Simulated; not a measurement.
Molecular dynamics of CH$_{5}$ClSi

input.yaml

```yaml
crystal:
  periodic: [false, false, false]
  atoms:
    - { symbol: Si, position_ang: [0.029461, 0.010019, -0.038012] }
    - { symbol: Cl, position_ang: [-0.27641, -0.190903, 2.121004] }
    - { symbol: H, position_ang: [1.505534, 0.113322, -0.236165] }
    - { symbol: C, position_ang: [-0.890996, 1.549045, -0.630747] }
    - { symbol: H, position_ang: [-1.960874, 1.4639, -0.426684] }
    - { symbol: H, position_ang: [-0.514724, 2.442901, -0.127893] }
    - { symbol: H, position_ang: [-0.75323, 1.674836, -1.709603] }
    - { symbol: H, position_ang: [-0.496661, -1.243222, -0.6555] }
basis:
  gaussian: { orbitals: "6-31G" }
hamiltonian:
  xc: cam_b3lyp
  dispersion: d4
md:
  timestep: 0.5
  n_steps: 500
  ensemble: nve
  temperature: 500.0
  initial_velocities: maxwell_boltzmann
  seed: 889776
```

Command:

```bash
$ dft run input.yaml --threads 1 --pin off --max-ram 2048MiB --backend cpu --events-out ev --progress --plain --runs-dir out
```

It starts from a relaxed structure.

Output, in part (step lines, the closing report, with atoms numbered from 0):

```
md step     0: t =     0.00 fs  T =   500.0 K  F+E_penalty+E_count = -21517.37368824 eV  E_kin = 0.387780 eV  conserved = -21516.98590824 eV  (21 SCF iters)
[... lines left out ...]
Total energy: -21517.19182390 eV, -790.7422146518 hartree
Atom 0 at     0.020633     0.056662    -0.035989 Å, force    -0.662589    -1.900148     0.195039 eV/Å
Atom 1 at    -0.269499    -0.215387     2.143420 Å, force    -0.022335     0.176878    -0.338091 eV/Å
Atom 2 at     1.474010     0.101624    -0.197594 Å, force     0.514381     0.138058    -0.129377 eV/Å
Atom 3 at    -0.892231     1.509980    -0.695048 Å, force     1.203590     2.435215     0.775793 eV/Å
Atom 4 at    -1.920387     1.571255    -0.395282 Å, force    -0.764574    -0.373983    -0.139189 eV/Å
Atom 5 at    -0.434405     2.430499    -0.183722 Å, force    -0.461523    -0.963595    -1.027953 eV/Å
Atom 6 at    -0.764134     1.590523    -1.786002 Å, force    -0.171580     0.053123     0.337659 eV/Å
Atom 7 at    -0.557401    -1.215168    -0.671745 Å, force     0.364631     0.434452     0.326119 eV/Å
Dipole moment:     0.022518     0.290038    -0.704017 e Å
```

The steps, from the saved trajectory:

```csv
time (fs),T (K),potential energy less start (eV),conserved less start (meV/atom)
0,500,0.000,0.00
8,108,0.307,0.41
16,396,0.081,0.07
24,194,0.240,0.32
32,304,0.153,0.08
40,212,0.226,0.34
48,247,0.198,0.18
56,214,0.224,0.29
64,205,0.231,0.22
72,295,0.161,0.24
80,150,0.274,0.28
88,354,0.115,0.19
96,127,0.292,0.33
104,399,0.079,0.10
112,160,0.266,0.32
120,351,0.117,0.08
128,210,0.228,0.36
136,291,0.163,0.08
144,242,0.203,0.33
152,278,0.172,0.07
160,223,0.217,0.38
168,290,0.164,0.13
176,216,0.223,0.36
184,222,0.216,0.12
192,292,0.164,0.37
200,213,0.224,0.17
208,228,0.214,0.31
216,270,0.179,0.17
224,201,0.234,0.28
232,311,0.148,0.20
240,197,0.237,0.23
248,275,0.176,0.24
```

The run went to its last step. The conserved energy stayed within 0.43 meV per atom of its start (net change 0.2 meV per atom), so the integration is sound. Over the second half the temperature averaged 0.50 of the 500 K drawn at the start: a run that starts near a minimum puts about half its kinetic energy into the potential. A run of 0.25 ps of so small a system gives no equilibrium averages. Limits of this set-up: no polarisation functions.

The same pairs are bonded in the first frame and the last. Pairs count as bonded within 1.25 times the sum of covalent radii (0.12 Å more for H–H).

Last frame:

```xyz
8
Properties=species:S:1:pos:R:3
Si 0.021 0.057 -0.036
Cl -0.270 -0.215 2.143
H 1.474 0.102 -0.198
C -0.892 1.510 -0.695
H -1.920 1.571 -0.395
H -0.434 2.430 -0.184
H -0.764 1.591 -1.786
H -0.557 -1.215 -0.672
```

Run time: 15 min on 1 thread of Arm Neoverse V2, with other jobs on the host, peak memory 0.11 GiB.
